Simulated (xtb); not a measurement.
**C4H6S (2,3-dihydrothiophene) at GFN0-xTB**

What is the energy change on altering one bond length of C4H6S (2,3-dihydrothiophene) at GFN0-xTB? 

Program for the calculation: xtb 6.7.1.

4 further runs of the same task are left out: 4 set aside as unsound or not needed.

## 1. The structure to begin with

C4H6S: 11 atoms, total charge 0, spin state singlet. As SMILES, `C1=CSCC1`. Geometry: relaxed at PBE0-D4/def2-TZVP. This is one conformer, not always the lowest.

Bond lengths: C1–C2 1.329 Å, C2–S3 1.749 Å, S3–C4 1.823 Å, C1–C5 1.500 Å, C4–C5 1.528 Å, C1–H6 1.083 Å, C2–H7 1.082 Å, C4–H8 1.089 Å, C4–H9 1.092 Å, C5–H10 1.099 Å, C5–H11 1.093 Å. Some angles: C1–C2–S3 115.0°, C2–C1–C5 114.2°, C2–S3–C4 90.3°, S3–C4–C5 106.7°, C1–C5–C4 106.3°, C1–C2–H7 126.2°, S3–C2–H7 118.7°, C2–C1–H6 123.2°, C5–C1–H6 122.4°, S3–C4–H8 109.2°.

## 2. Energy and gradient at GFN0-xTB

.CHRG

```
0
```

.UHF

```
0
```

geom.xyz

```xyz
11

C      0.28050000     1.05820000    -0.37410000
C      1.26670000     0.75900000     0.46570000
S      1.22070000    -0.86550000     1.11200000
C     -0.47830000    -1.07640000     0.48510000
C     -0.64900000    -0.08350000    -0.66320000
H      0.19720000     2.01580000    -0.87310000
H      2.08260000     1.40950000     0.75180000
H     -0.62330000    -2.11310000     0.18380000
H     -1.16440000    -0.84690000     1.30350000
H     -0.37440000    -0.54390000    -1.62230000
H     -1.69270000     0.22990000    -0.74880000
```

The run is started by

```bash
xtb --json --gfn 0 --grad -- geom.xyz > geom.out
```

Standard output:

```text
* xtb version 6.7.1
[...]
          :  # basis functions                  38          :
[...]
          :  # electrons                        28          :
[...]
 Zeroth order Hamiltonian       ...        0 min,  0.001 sec ( 20.315%)
[...]
         ::                     SUMMARY                     ::
         :::::::::::::::::::::::::::::::::::::::::::::::::::::
         :: total energy             -15.001504249041 Eh    ::
         :: gradient norm              0.026957979989 Eh/a0 ::
         :: HOMO-LUMO gap              3.573642535302 eV    ::
         ::.................................................::
         :: H0 energy                -15.195790197415 Eh    ::
         :: repulsion energy           0.207305265113 Eh    ::
         :: electrostat energy        -0.009851322851 Eh    ::
         :: -> Gsolv                   0.000000000000 Eh    ::
         ::    -> Gsasa                0.000000000000 Eh    ::
         ::    -> Gshift               0.000000000000 Eh    ::
         :: dispersion energy         -0.003167993889 Eh    ::
         :: short-range corr.          0.000000000000 Eh    ::
         :: add. restraining           0.000000000000 Eh    ::
         :: total charge              -0.000000000000 e     ::
         :::::::::::::::::::::::::::::::::::::::::::::::::::::
[...]
        14        2.0000           -0.3853003             -10.4846 (HOMO)
        15                         -0.2539713              -6.9109 (LUMO)
[...]
     #   Z          covCN         q      C6AA      α(0)
     1   6 C        3.026    -0.116    32.554     9.330
     2   6 C        2.904    -0.149    33.547     9.467
     3  16 S        2.138     0.027   137.418    19.765
     4   6 C        3.807    -0.168    26.576     7.428
     5   6 C        3.886    -0.075    24.510     7.126
     6   1 H        0.925     0.089     1.888     2.149
     7   1 H        0.925     0.100     1.786     2.090
     8   1 H        0.925     0.077     2.013     2.219
     9   1 H        0.924     0.086     1.914     2.164
    10   1 H        0.923     0.069     2.098     2.265
    11   1 H        0.924     0.060     2.199     2.319
[...]
     #   Z sym  total        # sym  WBO       # sym  WBO       # sym  WBO
 ---------------------------------------------------------------------------
     1   6 C    3.974 --     2 C    1.845     5 C    1.016     6 H    0.969
                             3 S    0.136
     2   6 C    3.972 --     1 C    1.845     3 S    1.103     7 H    0.966
     3  16 S    2.289 --     2 C    1.103     4 C    0.991     1 C    0.136
     4   6 C    3.975 --     5 C    1.008     3 S    0.991     8 H    0.974
                             9 H    0.972
     5   6 C    3.989 --     1 C    1.016     4 C    1.008    11 H    0.970
                            10 H    0.961
     6   1 H    0.986 --     1 C    0.969
     7   1 H    0.981 --     2 C    0.966
     8   1 H    0.985 --     4 C    0.974
     9   1 H    0.987 --     4 C    0.972
    10   1 H    0.986 --     5 C    0.961
[...]
          | TOTAL ENERGY              -15.001504249041 Eh   |
          | GRADIENT NORM               0.026957979989 Eh/α |
          | HOMO-LUMO GAP               3.573642535302 eV   |
           -------------------------------------------------
[...]
```

Standard error:

```text
normal termination of xtb
```

Run time: 0.035 s. Hardware: 1 thread of Intel Xeon Platinum 8375C at 2.90GHz (Ice Lake), shared host.

## 3. The distorted shape at the same level

in.coord

```
$coord angs
     0.1981130     1.1963320    -0.0863450  C
     1.1843130     0.8971320     0.7534550  C
     1.1383130    -0.7273680     1.3997550  S
    -0.5606870    -0.9382680     0.7728550  C
    -0.7313870     0.0546320    -0.3754450  C
     0.1148130     2.1539320    -0.5853450  H
     2.0002130     1.5476320     1.0395550  H
    -0.7056870    -1.9749680     0.4715550  H
    -1.2467870    -0.7087680     1.5912550  H
    -0.3744000    -0.5439000    -1.6223000  H
    -1.7750870     0.3680320    -0.4610450  H
$end
```

The run is started by

```bash
xtb in.coord --grad --gfn 0 -c 0 -u 0 --json | tee run.log
```

Standard output, shortened:

```text
* xtb version 6.7.1
[...]
          :  # basis functions                  38          :
[...]
          :  # electrons                        28          :
[...]
 Zeroth order Hamiltonian       ...        0 min,  0.000 sec ( 12.736%)
[...]
         ::                     SUMMARY                     ::
         :::::::::::::::::::::::::::::::::::::::::::::::::::::
         :: total energy             -14.969142915261 Eh    ::
         :: gradient norm              0.084481845015 Eh/a0 ::
         :: HOMO-LUMO gap              3.408078209834 eV    ::
         ::.................................................::
         :: H0 energy                -15.146901531749 Eh    ::
         :: repulsion energy           0.190804159980 Eh    ::
         :: electrostat energy        -0.009725854267 Eh    ::
         :: -> Gsolv                   0.000000000000 Eh    ::
         ::    -> Gsasa                0.000000000000 Eh    ::
         ::    -> Gshift               0.000000000000 Eh    ::
         :: dispersion energy         -0.003319689224 Eh    ::
         :: short-range corr.          0.000000000000 Eh    ::
         :: add. restraining           0.000000000000 Eh    ::
         :: total charge              -0.000000000000 e     ::
         :::::::::::::::::::::::::::::::::::::::::::::::::::::
[...]
        14        2.0000           -0.3870493             -10.5321 (HOMO)
        15                         -0.2618048              -7.1241 (LUMO)
[...]
          | TOTAL ENERGY              -14.969142915261 Eh   |
          | GRADIENT NORM               0.084481845015 Eh/α |
          | HOMO-LUMO GAP               3.408078209834 eV   |
           -------------------------------------------------
[...]
```

Standard error:

```text
normal termination of xtb
```

Wall time 0.035 s (1 thread of Intel Xeon Platinum 8375C at 2.90GHz (Ice Lake), shared host).

## 4. Outcome

Level: GFN0-xTB.

| quantity | value |
| --- | --- |
| first shape: total energy | -15.00150 Eh |
| first shape: dipole moment | 1.25 D |
| first shape: HOMO energy | -10.48 eV |
| first shape: LUMO energy | -6.91 eV |
| first shape: HOMO–LUMO gap | 3.57 eV |
| first shape: dispersion energy | -8.32 kJ/mol |
| first shape: largest force on an atom | 0.958 eV/Å |
| first shape: mean polarisability (D4 model) | 66.3 bohr³ |
| distorted shape: total energy | -14.96914 Eh |
| distorted shape: dipole moment | 1.21 D |
| distorted shape: HOMO energy | -10.53 eV |
| distorted shape: LUMO energy | -7.12 eV |
| distorted shape: HOMO–LUMO gap | 3.41 eV |
| distorted shape: dispersion energy | -8.72 kJ/mol |
| distorted shape: largest force on an atom | 3.431 eV/Å |
| distorted shape: mean polarisability (D4 model) | 68.3 bohr³ |
| energy change with the C5–H10 bond stretched from 1.099 to 1.428 Å | 0.881 eV |

What this shows: With the C5–H10 bond stretched from 1.099 to 1.428 Å the energy rises by 0.88 eV (20.3 kcal/mol). The first shape isn't relaxed at this level, so the change isn't measured from a minimum. The largest force (first shape) is 0.96 eV/Å: the shape isn't a stationary point for this species at this level.
